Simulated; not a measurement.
Program: an electronic-structure code. Geometries: PBE0-D4/def2-TZVP. ΔE: electronic, gas phase. CCSD(T)/CBS adds triple-zeta CCSD(T) − MP2 to the extrapolated MP2 energy (def2 sets, frozen cores). DFT in def2-TZVPP. B3LYP here is the variant with VWN-RPA as its local correlation; programs differ in this. HSE06 is defined as in plane-wave codes.

Reaction (isomerisation): `CC#CCC` → `CC=C=CC`

```tsv
level	ΔE (kJ/mol)	difference from CCSD(T)/CBS
LDA (SPW92)	-8.3	-16.9
PBE-D4	-7.8	-16.4
BLYP-D4	-8.5	-17.1
r2SCAN-D4	-4.5	-13.1
B97M-V	-4.6	-13.2
PBE0-D4	-1.5	-10.1
B3LYP-D4	-3.2	-11.8
r2SCANh-D4	-2.4	-11.0
r2SCAN0-D4	0.6	-8.0
HSE06-D4	-1.9	-10.5
BHLYP-D4	3.4	-5.2
CAM-B3LYP-D4	2.0	-6.6
ωB97X-V	5.2	-3.4
ωB97M-V	3.8	-4.8
B2PLYP	7.5	-1.1
PBE-QIDH	11.3	2.7
PBE	-6.9	-15.5
BLYP	-6.7	-15.3
r2SCAN	-4.2	-12.8
PBE0	-0.7	-9.3
B3LYP	-1.9	-10.5
r2SCANh	-2.1	-10.7
r2SCAN0	1.0	-7.6
HSE06	-1.1	-9.7
BHLYP	4.5	-4.1
CAM-B3LYP	2.8	-5.8
LC-ωPBE	9.3	0.7
RPA@PBE/def2-TZVPP	5.3	-3.3
MP2/def2-SVP	21.5	12.9
CCSD(T)/def2-SVP	7.5	-1.1
HF/def2-TZVPP	14.3	5.7
MP2/def2-TZVPP	20.9	12.3
SCS-MP2/def2-TZVPP	19.2	10.6
CCSD/def2-TZVPP	10.1	1.5
CCSD(T)/def2-TZVPP	7.9	-0.7
HF/def2-QZVPP	14.1	5.5
MP2/def2-QZVPP	21.3	12.7
SCS-MP2/def2-QZVPP	19.7	11.1
HF/CBS(def2)	14.1	5.5
MP2/CBS(def2)	21.7	13.1
CCSD(T)/CBS	8.6	0
```

What do rigid-rotor, harmonic-oscillator terms from PBE0-D4/def2-TZVP frequencies (298.15 K, 1 bar) make of the CCSD(T)/CBS value? (Best estimate.)

The program gave: ΔZPE = -1.7 kJ/mol, ΔH = +6.1 kJ/mol, ΔS = -23 J/(mol·K), ΔG = +13.0 kJ/mol. Modes under 50 cm⁻¹ make the entropy rough.

Largest T1 diagnostic among the species: 0.011.

Leaving LDA and LC-ωPBE aside and taking each functional with its dispersion term where it has one, the values, not all of them listed here, spread over 20.0 kJ/mol, from revPBE-D4 to PBE-QIDH. From BLYP to BHLYP (50 % exact exchange), in def2-TZVPP and without D4, ΔE moves by +11.1 kJ/mol.

CCSD(T)/CBS has its own doubt, a few kJ/mol and more with outer-core shells, so smaller differences from it don't rank the levels.

Wall times of runs on species here (13 atoms): revPBE-D4/def2-TZVPP single point (2 runs), 1.4 to 1.6 s each; PBE0-D4/def2-TZVPP single point (2 runs), 2.1 to 2.2 s each; r2SCAN0-D4/def2-TZVPP single point (2 runs), 2.7 to 3.4 s each; CCSD(T)/def2-SVP single point (2 runs), 4.6 to 5 s each; wB97M-V/def2-TZVPP single point (2 runs), 7 to 8.5 s each; PBE0-D4/def2-TZVP vibrational analysis (2 runs), 2.2 to 2.7 min each. They ran on 4 threads of Arm Neoverse V2 or Intel Xeon Platinum 8488C. The hosts were shared, so the times are rough. The program was a development build.
